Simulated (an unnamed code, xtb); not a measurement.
Breaking the C1–H3 bond in C2H4 (SMILES C=C) (multiplicity 1 held, fragments rigid). Energies count from the point at 1.083 Å.
Geometry at that point (charge 0, multiplicity 1):
| atom | x (Å) | y (Å) | z (Å) |
|---|---|---|---|
| C | -0.6620 | -0.0050 | -0.0185 |
| C | 0.6620 | 0.0050 | 0.0185 |
| H | -1.2392 | 0.9118 | -0.0078 |
| H | -1.2238 | -0.9303 | -0.0610 |
| H | 1.2392 | -0.9118 | 0.0078 |
| H | 1.2238 | 0.9303 | 0.0610 |

R- and RO- levels are restricted; in cc, def2 and unpolarised 6-31G sets they are followed outwards from rest. U- levels take the lowest unrestricted solution at each point, which mixes spins at long bonds. Curves can end on different states.

Frozen-core correlation.

Programs: unnamed code; xtb for the GFN methods. Values without a source in brackets are computed. The GFN methods have no spin term and hold the electronic entropy of 300 K.

Problem. One of these levels gives 118.39 kcal/mol for the energy at R = 3.467 Å. Name it.
A. R-MP2/cc-pVTZ
B. GFN2-xTB
C. U-B3LYP/cc-pVTZ
D. R-CCSD(T)/cc-pVTZ

Solution. C, U-B3LYP/cc-pVTZ. The others give 132.65 (GFN2-xTB), 153.26 (R-MP2/cc-pVTZ), 107.29 (R-CCSD(T)/cc-pVTZ). At so long a bond the closed-shell reference breaks down and restricted coupled cluster can turn over or end too high, so the R-CCSD(T) value, like the R-MP2 one, shows a failure of the method and is not the bond's true energy.

Doubts at one or more of the structures used: a spin-contaminated determinant (U-B3LYP/cc-pVTZ); a restricted determinant that unrestricted orbitals would lower (R-MP2/cc-pVTZ, R-CCSD(T)/cc-pVTZ); other coupled-cluster roots lie near (R-CCSD(T)/cc-pVTZ); T1 above 0.05 (R-CCSD(T)/cc-pVTZ).
